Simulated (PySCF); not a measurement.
## Proton affinities (298 K, kJ/mol) at the best site tried

These are calculated values, ωB97X-D3(BJ)/def2-TZVP in PySCF (grid level 2) at geometries from PBE0-D3(BJ)/def2-SVP. Enthalpies at 298.15 K use unscaled PBE0-D3(BJ)/def2-SVP harmonic frequencies.

```
                                 molecule  value   site or products
                  Cl[CH2][GeH3] (CH5ClGe)    679  [ClH+][CH2][GeH3]
    vinylidene fluoride, C=C(F)F (C2H2F2)    750         CC(F)=[F+]
                          [SiH3]S (H4SSi)    770       [SiH3][SH2+]
              methoxyethane, CCOC (C3H8O)    819           CC[OH+]C
                        C=C(C)C=O (C4H6O)    823      C=C(C)C=[OH+]
3-methyl-2-butanone, CC(=O)C(C)C (C5H10O)    851    CC(=[OH+])C(C)C
                               C=N (CH3N)    880           C=[NH2+]
        N-methylmethanimine, C=NC (C2H5N)    910           C=[NH+]C
           imidazole, c1c[nH]cn1 (C3H4N2)    959     c1c[nH+]c[nH]1
       1-methylazetidine, CN1CCC1 (C4H9N)    969        C[NH+]1CCC1
```

Gas phase, one low conformer a species, no spin-orbit coupling; the best conformer of a species may have been missed, which can turn small differences round.

Notes. `Cl[CH2][GeH3]` (CH5ClGe): the best site listed is a halogen, a weak base; protonation of a C–C, C–H or other σ bond isn't listed and may be favoured; `Cl[CH2][GeH3]` (CH5ClGe): protonation of a hydridic H, with loss of H₂, was not considered; sulfanylsilane: protonation of a hydridic H, with loss of H₂, was not considered.

Time and hardware: 10 timed runs behind this (inputs of 5 to 16 atoms) took 17 s to 15 min of wall time each (median 5.4 min), on one thread of various AMD EPYC, Arm Neoverse and Intel Xeon processors. The hosts were shared, so the times are rough.
